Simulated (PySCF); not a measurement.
The isolated species `Cc1cnn[nH]1` is ionised with Al Kα (hν = 1486.6 eV). Calculated photoelectron kinetic energies of its computed core levels, recoil neglected:

```tsv
line	kinetic energy (eV)
1	1195.65
2	1194.87
3	1194.70
4	1081.26
5	1080.54
6	1079.30
```

Level of theory: delta-SCF UKS SCAN, pcX-2 on the ionised atom, pcseg-1 elsewhere, spin-free X2C (PySCF).

**Question.** Convert to binding energies and name the level and atom behind each line. Numbering: `[CH3:1][c:2]1[cH:3][n:4][n:5][nH:6]1`.

**Answer.** Against the vacuum level, binding energy = hν − kinetic energy.

```
line  binding energy (eV)  level  atoms                          environment
   1               290.95   C 1s     C3  aromatic CH next to a ring nitrogen
   2               291.73   C 1s     C1                 benzylic-type carbon
   3               291.90   C 1s     C2          substituted aromatic carbon
   4               405.34   N 1s     N4               pyridine-type nitrogen
   5               406.06   N 1s     N5               pyridine-type nitrogen
   6               407.30   N 1s     N6                pyrrole-type nitrogen
```

**Question.** Where does line 2 move with hν = 1000.0 eV?

**Answer.** To 1000.0 − 291.73 = 708.27 eV; every photoline shifts by the change in photon energy, -486.6 eV.

Lowest listed C 1s: C3, bonded to N (aromatic in the SMILES), C (aromatic in the SMILES) and H. Highest, 0.95 eV above it: C2, bonded to N (aromatic in the SMILES), C (aromatic in the SMILES) and C. Summing the Pauling electronegativity differences to the bonded atoms, each weighted by its formal bond order, gives +0.39 for the lowest site and +0.74 for the highest; no listed site has a larger sum than the highest. The smallest sum, -1.05, belongs to C1, 0.78 eV above the lowest.

**Question.** Which photon energy gives electrons from N 1s of N6 a kinetic energy of 100 eV, and what is their de Broglie wavelength?

**Answer.** hν = 407.30 + 100 = 507.30 eV, recoil neglected; λ = 12.264 Å/√(E/eV) = 1.23 Å.

Other core shells, valence and Auger electrons aren't listed. Isolated species at its GFN2-xTB geometry, gas phase.

Cost: the PySCF run behind this (11 atoms in its input) took 45 s (wall time) on one thread of Arm Neoverse V1, with a peak memory of 0.45 GiB. The host was shared with other jobs, which can slow a run.
